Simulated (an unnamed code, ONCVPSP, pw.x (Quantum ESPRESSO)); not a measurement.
**Cm: does the ONCV potential hold in the solid?**

ONCVPSP 4.0.1.1 (patched build) input, shortened (lines: element, Z, core and valence counts, functional; n l f; lmax; l rc ep ncon nbas qcut; lloc lpopt rc5 dvloc0; l nproj debl; icmod fcfact rcfact), PBE, scalar-relativistic:

```
  Cm 96.00   14    4        4      upf
    1    0    2.00
    2    0    2.00
    2    1    6.00
    3    0    2.00
    3    1    6.00
    3    2   10.00
    4    0    2.00
    4    1    6.00
    4    2   10.00
    4    3   14.00
    5    0    2.00
    5    1    6.00
    5    2   10.00
    6    0    2.00
    5    3    7.00
    6    1    6.00
    6    2    1.00
    7    0    2.00
    3
    0    3.45    0.00    4    8    1.90
    1    2.15    0.00    3    6    7.90
    2    4.00    0.00    4    9    3.90
    3    1.50    0.00    3    8   11.80
    4    5    1.45    1.00
    0    1    3.80
    1    1    3.20
    2    3    0.40
    3    1    3.20
    3    2.00    1.35
```

Atomic tests: cutoffs needed: 51 Ha and 58 Ha (the cutoffs (Ha) at which the residual kinetic energy of the hardest occupied pseudo-wave falls to 1 and 0.1 mHa per electron); ghost test: ghosts flagged at negative energy: s at -188.5 eV, s at -9.6 eV; GHOST(+) flagged for d at 70.7 eV; a true bound ghost makes a file unfit for plane-wave use; configuration tests: 1 of 4 tests not solved or not reliable.

Crystal test: fcc Cm in pw.x 7.5, no spin, 12³ k-points, Fermi–Dirac smearing 0.01 Ry, cutoffs 135/540 Ry. The reference is all-electron LAPW (unnamed code) with the same functional, mesh and smearing; V0 and B0 come from Birch–Murnaghan fits to the pressures at five volumes. Errors are pseudo minus all-electron; Δ is the rms difference of the E(V) curves that follow from these fits, minima aligned, over ±6 % about the mean V0. Mesh and smearing are coarse, so the numbers serve the comparison and aren't converged zero-temperature values; the lattice is a test structure that the element need not adopt. Spin polarisation and strong correlation are left out, which matters for this element.

The all-electron pressure does not pass through zero within these volumes, so pressures are compared.

Problem. How far does the potential miss the all-electron equation of state?

Solution. mean pressure error (GPa): -12.40. The largest radius (4.00 bohr) exceeds half the bond length (3.29 bohr), so the spheres overlap, which is one possible source of error among others. This is a poor potential for the solid. Note: ghosts flagged at negative energy: s at -188.5 eV, s at -9.6 eV; GHOST(+) flagged for d at 70.7 eV. A true bound ghost makes a file unfit for plane-wave use. Atomic configuration tests: 1 of 4 tests not solved or not reliable.

```csv
V (Å³/atom),P all-electron (GPa),P pseudo (GPa)
28.474,-12.41,-24.43
29.224,-12.18,-24.42
29.973,-11.93,-24.37
30.722,-11.68,-24.28
31.472,-11.41,-24.13
```

Problem. At the middle volume, how do free energy and pressure move when the wave cutoff is lowered (ecutrho kept at four times it)?

Solution.

```csv
cutoff (Ry),shift of F (meV/atom),shift of P (GPa)
61,+5120.0,-83.73
81,+840.9,-24.99
108,+16.2,-1.15
```

Input at the middle volume:

```
&control
  calculation='scf', prefix='x', pseudo_dir='./', outdir='./tmp', tstress=.true., disk_io='low'
/
&system
  ibrav=0, nat=1, ntyp=1, ecutwfc=135, ecutrho=540, nbnd=16,
  occupations='smearing', smearing='fd', degauss=0.01
/
&electrons
  conv_thr=1e-09, mixing_beta=0.4, electron_maxstep=70
/
ATOMIC_SPECIES
Cm 1.0 Cm.UPF
CELL_PARAMETERS angstrom
  0.00000000 2.46547199 2.46547199
  2.46547199 0.00000000 2.46547199
  2.46547199 2.46547199 0.00000000
ATOMIC_POSITIONS crystal
Cm 0.0000 0.0000 0.0000
K_POINTS automatic
12 12 12 0 0 0
```

```bash
pw.x < Cm.scf.in > Cm.scf.out
```

Lines of the output:

```
Message from routine setup:
     using ibrav=0 with symmetry is DISCOURAGED, use correct ibrav instead
     lattice parameter (alat)  =       6.5889  a.u.
     unit-cell volume          =     202.2678 (a.u.)^3
     number of electrons       =        16.00
     number of Kohn-Sham states=           16
     kinetic-energy cutoff     =     135.0000  Ry
     charge density cutoff     =     540.0000  Ry
     scf convergence threshold =      1.0E-09
     Exchange-correlation= PBE
     number of k points=    72  Fermi-Dirac smearing, width (Ry)=  0.0100
     iteration #  1     ecut=   135.00 Ry     beta= 0.40
     total energy              =    -174.01780567 Ry
     estimated scf accuracy    <       2.95407205 Ry
     iteration #  2     ecut=   135.00 Ry     beta= 0.40
     total energy              =    -173.93968847 Ry
     estimated scf accuracy    <       4.27576728 Ry
     iteration #  3     ecut=   135.00 Ry     beta= 0.40
     total energy              =    -174.10572482 Ry
     estimated scf accuracy    <       0.54802613 Ry
     iteration #  4     ecut=   135.00 Ry     beta= 0.40
     total energy              =    -174.16149943 Ry
     estimated scf accuracy    <       0.01890302 Ry
     iteration #  5     ecut=   135.00 Ry     beta= 0.40
     total energy              =    -174.17401439 Ry
     estimated scf accuracy    <       0.00572223 Ry
     iteration #  6     ecut=   135.00 Ry     beta= 0.40
     total energy              =    -174.17400715 Ry
     estimated scf accuracy    <       0.00383762 Ry
     iteration #  7     ecut=   135.00 Ry     beta= 0.40
     total energy              =    -174.17520352 Ry
     estimated scf accuracy    <       0.00261973 Ry
     iteration #  8     ecut=   135.00 Ry     beta= 0.40
     total energy              =    -174.17551160 Ry
     estimated scf accuracy    <       0.00154872 Ry
     iteration #  9     ecut=   135.00 Ry     beta= 0.40
     total energy              =    -174.17567147 Ry
     estimated scf accuracy    <       0.00001751 Ry
     iteration # 10     ecut=   135.00 Ry     beta= 0.40
     total energy              =    -174.17552065 Ry
     estimated scf accuracy    <       0.00074427 Ry
     iteration # 11     ecut=   135.00 Ry     beta= 0.40
     total energy              =    -174.17563974 Ry
     estimated scf accuracy    <       0.00010065 Ry
     iteration # 12     ecut=   135.00 Ry     beta= 0.40
     total energy              =    -174.17564109 Ry
     estimated scf accuracy    <       0.00001349 Ry
     iteration # 13     ecut=   135.00 Ry     beta= 0.40
     total energy              =    -174.17564224 Ry
     estimated scf accuracy    <       0.00000001 Ry
     iteration # 14     ecut=   135.00 Ry     beta= 0.40
     total energy              =    -174.17564227 Ry
     estimated scf accuracy    <          1.3E-09 Ry
     iteration # 15     ecut=   135.00 Ry     beta= 0.40
     total energy              =    -174.17564227 Ry
     estimated scf accuracy    <          3.4E-09 Ry
     iteration # 16     ecut=   135.00 Ry     beta= 0.40
     the Fermi energy is    15.0896 ev
!    total energy              =    -174.17564227 Ry
     estimated scf accuracy    <          1.3E-10 Ry
     smearing contrib. (-TS)   =      -0.04810986 Ry
     The total energy is F=E-TS. E is the sum of the following terms:
     one-electron contribution =     -54.87960560 Ry
     hartree contribution      =      31.37441580 Ry
     xc contribution           =     -24.66099305 Ry
     ewald contribution        =    -125.96134956 Ry
     convergence has been achieved in  16 iterations
          total   stress  (Ry/bohr**3)                   (kbar)     P=     -243.72
```

The run at the middle volume (72 k-points, 16 iterations) took about 5.6 min on one core of a shared host (Neoverse-N1, 64 threads, 124 GiB, load 52).
